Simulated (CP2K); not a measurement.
# PM6 run of CH2ClN (SMILES [H]/N=C/Cl)

Aim: the energy difference between two shapes of CH2ClN at PM6, from 2 runs. The job is set up through an ASE script.

The calculation is run with CP2K 2026.2.

5 further runs of the same task are left out: 1 that didn't finish, 4 set aside as unsound or not needed.

### Step 1. The structure to begin with

The species is CH2ClN (5 atoms), meant as a singlet with charge 0. As SMILES, `[H]/N=C/Cl`. The shape is that of a PBE0-D4/def2-TZVP optimisation.

Bond lengths: N1–C2 1.247 Å, C2–Cl3 1.729 Å, N1–H4 1.019 Å, C2–H5 1.091 Å. Angles: N1–C2–Cl3 121.0°, N1–C2–H5 128.0°, Cl3–C2–H5 111.0°, C2–N1–H4 110.5°.

### Step 2. Energy and forces at PM6

File molecule.xyz:

```xyz
5

N     -0.754800    -0.588400    -0.272200
C      0.240900     0.066200     0.096600
Cl     1.513100    -0.680300     0.999000
H     -1.400600     0.006400    -0.789200
H      0.451300     1.122600    -0.075600
```

File calc.py:

```python
import numpy as np
from ase.io import read
from ase.calculators.cp2k import CP2K

atoms = read("molecule.xyz")
atoms.set_cell([18.9, 17.8, 17.8])
atoms.center()
cp2k_input = """
&FORCE_EVAL
  METHOD QS
  &DFT
    CHARGE 0
    MULTIPLICITY 1
    &QS
      METHOD PM6
      EPS_DEFAULT 1.0E-10
      &SE
        &COULOMB
          CUTOFF [angstrom] 50
          RC_RANGE [angstrom] 0
        &END COULOMB
        &EXCHANGE
          CUTOFF [angstrom] 50
          RC_RANGE [angstrom] 0
        &END EXCHANGE
      &END SE
    &END QS
    &POISSON
      PERIODIC NONE
      POISSON_SOLVER ANALYTIC
    &END POISSON
    &SCF
      SCF_GUESS ATOMIC
      EPS_SCF 1.0E-06
      MAX_SCF 80
      ADDED_MOS 4
      &DIAGONALIZATION
        ALGORITHM STANDARD
      &END DIAGONALIZATION
      &MIXING
        METHOD DIRECT_P_MIXING
        ALPHA 0.4
      &END MIXING
    &END SCF
    &PRINT
      &MOMENTS
        PERIODIC F
        REFERENCE COM
        MAX_MOMENT 1
      &END MOMENTS
      &MO ON
        ENERGIES T
        OCCUPATION_NUMBERS T
        NDIGITS 6
        &EACH
          QS_SCF 0
        &END EACH
        ADD_LAST NUMERIC
      &END MO
      &HIRSHFELD OFF
      &END HIRSHFELD
    &END PRINT
  &END DFT
  &SUBSYS
  &END SUBSYS
&END FORCE_EVAL
"""
calculator = CP2K(command="cp2k.psmp -s", label="molecule", inp=cp2k_input, basis_set=None, basis_set_file=None, potential_file=None, pseudo_potential=None, xc=None, cutoff=None, max_scf=None, charge=None, uks=False,
            force_eval_method=None, print_level="LOW", poisson_solver=None, stress_tensor=False)
atoms.calc = calculator
print("E / eV:", round(atoms.get_potential_energy(), 6))
forces = atoms.get_forces()
print(np.array2string(forces, precision=5, suppress_small=True))
print("largest force / (eV/A): %.4f" % np.linalg.norm(forces, axis=1).max())
```

The run is started by

```sh
$ OMP_NUM_THREADS=1 python calc.py
```

Standard output:

```text
E / eV: -582.679883
[[-2.09903 -0.95719 -0.89288]
 [ 2.3709   1.29312  0.9504 ]
 [ 0.29613 -0.2347   0.2268 ]
 [-0.90703 -0.50337 -0.36107]
 [ 0.33904  0.40214  0.07675]]
largest force / (eV/A): 2.8630
```

molecule.out (excerpt; [...] marks lines left out):

```text
CP2K| version string:                                       CP2K version 2026.2
[...]
 GLOBAL| Method name                                                        CP2K
[...]
 GLOBAL| Run type                                                   ENERGY_FORCE
[...]
 *** WARNING in qs_kind_types.F:2264 :: Information provided in the input ***
 *** file regarding BASIS for KIND <N> will be ignored!                   ***
 *** WARNING in qs_kind_types.F:2264 :: Information provided in the input ***
 *** file regarding BASIS for KIND <C> will be ignored!                   ***
 *** WARNING in qs_kind_types.F:2264 :: Information provided in the input ***
 *** file regarding BASIS for KIND <Cl> will be ignored!                  ***
 *** WARNING in qs_kind_types.F:2264 :: Information provided in the input ***
 *** file regarding BASIS for KIND <H> will be ignored!                   ***
[...]
                             - Atoms:                                          5
[...]
                             - Spherical basis functions:                     19
[...]
 Number of electrons:                                                         18
[...]
     1 P_Mix/Diag. 0.40E+00    0.0     0.70647441       -17.8863327146 -1.79E+01
[...]
    17 DIIS/Diag.  0.19E-06    0.0     0.00000022       -21.4130926400 -4.11E-12
  *** SCF run converged in    17 steps ***
  Core-core repulsion energy [eV]:                            783.62748055385021
  Core Hamiltonian energy [eV]:                              -927.50332079251768
  Two-electron integral energy [eV]:                         -877.60808629027804
  Electronic energy [eV]:                                   -1366.30736393765665
  Total energy [eV]:                                         -582.67988338380655
  Atomic reference energy [eV]:                               583.64278911959548
  Heat of formation [kcal/mol]:                                22.20513553708038
[...]
 SE_DIPOLE| Moment [Debye]          0.38542471      -2.82779996       0.98229318
 SE_DIPOLE| Derivative [a.u.]       0.00000000       0.00000000       0.00000000
 ENERGY| Total FORCE_EVAL ( QS ) energy [hartree]            -21.413092640028459
[...]
```

Run time: 0.68 s. Hardware: 1 thread of Arm Neoverse V2, shared host.

### Step 3. The distorted shape

File molecule.xyz:

```xyz
5

N     -0.740520    -0.622786    -0.263250
C      0.296738     0.025715     0.051374
Cl     1.546995    -0.686464     0.955021
H     -1.435088    -0.017079    -0.769682
H      0.482014     1.102994     0.048263
```

File job.py:

```python
import numpy as np
from ase.io import read
from ase.calculators.cp2k import CP2K

atoms = read("molecule.xyz")
atoms.set_cell([19.0, 17.8, 17.7])
atoms.center()
inp = """
&FORCE_EVAL
    METHOD QS
    &DFT
        &QS
            METHOD PM6
            EPS_DEFAULT 1.0E-10
            &SE
                &COULOMB
                    CUTOFF [angstrom] 50
                    RC_RANGE [angstrom] 0
                &END COULOMB
                &EXCHANGE
                    CUTOFF [angstrom] 50
                    RC_RANGE [angstrom] 0
                &END EXCHANGE
            &END SE
        &END QS
        &POISSON
            PERIODIC NONE
            POISSON_SOLVER ANALYTIC
        &END POISSON
        &SCF
            SCF_GUESS ATOMIC
            EPS_SCF 1.0E-06
            MAX_SCF 80
            ADDED_MOS 4
            &DIAGONALIZATION
                ALGORITHM STANDARD
            &END DIAGONALIZATION
            &MIXING
                METHOD DIRECT_P_MIXING
                ALPHA 0.4
            &END MIXING
        &END SCF
        &PRINT
            &MOMENTS
                PERIODIC F
                REFERENCE COM
                MAX_MOMENT 1
            &END MOMENTS
            &MO ON
                ENERGIES T
                OCCUPATION_NUMBERS T
                NDIGITS 6
                &EACH
                    QS_SCF 0
                &END EACH
                ADD_LAST NUMERIC
            &END MO
            &HIRSHFELD OFF
            &END HIRSHFELD
        &END PRINT
    &END DFT
    &SUBSYS
    &END SUBSYS
&END FORCE_EVAL
"""
calculator = CP2K(command="cp2k.psmp -s", label="gas", inp=inp, basis_set=None, basis_set_file=None, potential_file=None, pseudo_potential=None, xc=None, cutoff=None, max_scf=None, charge=None, uks=False,
            force_eval_method=None, print_level="LOW", poisson_solver=None, stress_tensor=False)
atoms.calc = calculator
e = atoms.get_potential_energy()
f = atoms.get_forces()
print(f"energy = {e:.6f} eV")
print("forces (eV/angstrom):")
for s, v in zip(atoms.get_chemical_symbols(), f):
    print(f"{s:2s} {v[0]:10.5f} {v[1]:10.5f} {v[2]:10.5f}")
```

The run is started by

```sh
$ OMP_NUM_THREADS=1 python job.py
```

Standard output:

```text
energy = -582.653511 eV
forces (eV/angstrom):
N    -1.44956    0.09996   -1.28203
C     0.40618    1.17918    1.09510
Cl    1.04069   -0.85574    0.51194
H    -0.11586   -0.82603    0.21824
H     0.11855    0.40263   -0.54325
```

gas.out (excerpt; [...] marks lines left out):

```text
CP2K| version string:                                       CP2K version 2026.2
[...]
 GLOBAL| Method name                                                        CP2K
[...]
 GLOBAL| Run type                                                   ENERGY_FORCE
[...]
 *** WARNING in qs_kind_types.F:2264 :: Information provided in the input ***
 *** file regarding BASIS for KIND <N> will be ignored!                   ***
 *** WARNING in qs_kind_types.F:2264 :: Information provided in the input ***
 *** file regarding BASIS for KIND <C> will be ignored!                   ***
 *** WARNING in qs_kind_types.F:2264 :: Information provided in the input ***
 *** file regarding BASIS for KIND <Cl> will be ignored!                  ***
 *** WARNING in qs_kind_types.F:2264 :: Information provided in the input ***
 *** file regarding BASIS for KIND <H> will be ignored!                   ***
[...]
                             - Atoms:                                          5
[...]
                             - Spherical basis functions:                     19
[...]
 Number of electrons:                                                         18
[...]
     1 P_Mix/Diag. 0.40E+00    0.0     0.73897469       -17.9100665140 -1.79E+01
[...]
    17 DIIS/Diag.  0.18E-06    0.0     0.00000021       -21.4121234662 -3.95E-12
  *** SCF run converged in    17 steps ***
  Core-core repulsion energy [eV]:                            783.64273620562108
  Core Hamiltonian energy [eV]:                              -927.14317207786212
  Two-electron integral energy [eV]:                         -878.30614990087179
  Electronic energy [eV]:                                   -1366.29624702829801
  Total energy [eV]:                                         -582.65351082267694
  Atomic reference energy [eV]:                               583.64278911959548
  Heat of formation [kcal/mol]:                                22.81330129264330
[...]
 SE_DIPOLE| Moment [Debye]          0.38199662      -2.83735696       0.79670344
 SE_DIPOLE| Derivative [a.u.]       0.00000000       0.00000000       0.00000000
 ENERGY| Total FORCE_EVAL ( QS ) energy [hartree]            -21.412123466197901
[...]
```

It took 0.68 s on 1 thread of Arm Neoverse V2, shared host.

### Step 4. What came out

Level: PM6.

| quantity | value |
| --- | --- |
| first shape: total energy | -21.41309 Eh |
| first shape: dipole moment | 3.02 D |
| first shape: HOMO energy | -10.80 eV |
| first shape: LUMO energy | 0.19 eV |
| first shape: HOMO–LUMO gap | 10.98 eV |
| first shape: heat of formation | 22.2 kcal/mol |
| distorted shape: total energy | -21.41212 Eh |
| distorted shape: dipole moment | 2.97 D |
| distorted shape: HOMO energy | -10.72 eV |
| distorted shape: LUMO energy | 0.10 eV |
| distorted shape: HOMO–LUMO gap | 10.82 eV |
| distorted shape: heat of formation | 22.8 kcal/mol |
| energy change with the atoms displaced | 0.026 eV |

In words: With the atoms displaced the energy rises by 0.03 eV (2.5 kJ/mol). The first shape isn't relaxed at this level, so the change isn't measured from a minimum.
